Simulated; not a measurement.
# SiNHO+ (doublet): trial inputs and their diagnosis

2 inputs are run for SiNHO+ (doublet) as typed; the log has to tell whether the result can be used and what must change.

Computed with an electronic-structure code, Gaussian basis. Level: the settings change from run to run.

31 further runs of the same task are left out: 4 for a known fault of the program, 8 that didn't finish, 19 set aside as unsound or not needed. Runs told in other sessions of the task aren't counted.

## (1) The system

The geometry is a PBE0/def2-TZVP stationary point (not a proven minimum) of the parent state, kept for this charge and spin.

4 atoms, charge 1, spin multiplicity 2.

Atoms are counted from 1 here; the program's logs count them from 0.

Bond lengths: O1–N2 1.191 Å, N2–Si3 1.782 Å, Si3–H4 1.519 Å. Angles: O1–N2–Si3 136.4°, N2–Si3–H4 90.8°.

## (2) Input 1

Input file in.yaml:

```yaml
crystal:
  periodic: [false, false, false]
  atoms:
    - {symbol: O, position_ang: [0.000000, -0.144299, 1.624079]}
    - {symbol: N, position_ang: [0.000000, 0.380867, 0.555568]}
    - {symbol: Si, position_ang: [0.000000, -0.153981, -1.144069]}
    - {symbol: H, position_ang: [0.000000, 1.288393, -1.621334]}
basis:
  gaussian: {orbitals: cc-pVDZ, point_charges: [{charge: -0.50, position_ang: [3.817, -0.713, 0.121]}]}
total_charge: 1
magnetization: {spin_polarized: false, initial_magnetization: 1}
correlation: {method: sc_nevpt2, electrons: valence}
```

On the command line:

```sh
dft run in.yaml --threads 1 --pin off --events-out ev --progress --plain --max-ram 2393MiB
```

Log:

```text
Error: this correlation method needs an active space: name one as the reference
```

Wall time 0.03 s (1 thread of Arm Neoverse V2, shared host).

Diagnosis: The run was refused. This method needs an active space and has none. Fix: add an active_space block.

## (3) Input 2

Input file in.yaml:

```yaml
crystal:
  periodic: [false, false, false]
  atoms:
    - {symbol: O, position_ang: [0.000000, -0.144299, 1.624079]}
    - {symbol: N, position_ang: [0.000000, 0.380867, 0.555568]}
    - {symbol: Si, position_ang: [0.000000, -0.153981, -1.144069]}
    - {symbol: H, position_ang: [0.000000, 1.288393, -1.621334]}
basis:
  gaussian: {orbitals: cc-pVDZ}
total_charge: 1
magnetization: {spin_polarized: false, initial_magnetization: 1}
correlation: {method: sc_nevpt2, electrons: outside_noble_gas}
accuracy: high
output: {forces: true}
```

Launched as before.

Log:

```text
Error: this correlation method needs an active space: name one as the reference
```

Wall time 0.03 s (1 thread of Arm Neoverse V2, shared host).

What is wrong: The run was refused. This method needs an active space and has none. Cure: add an active_space block.

## (4) Summary

```csv
input,level,ended,cause,time
1,'sc_nevpt2'/cc-pVDZ,refused,this method needs an active space and has none,0.03 s
2,'sc_nevpt2'/cc-pVDZ,refused,this method needs an active space and has none,0.03 s
```

2 refused.
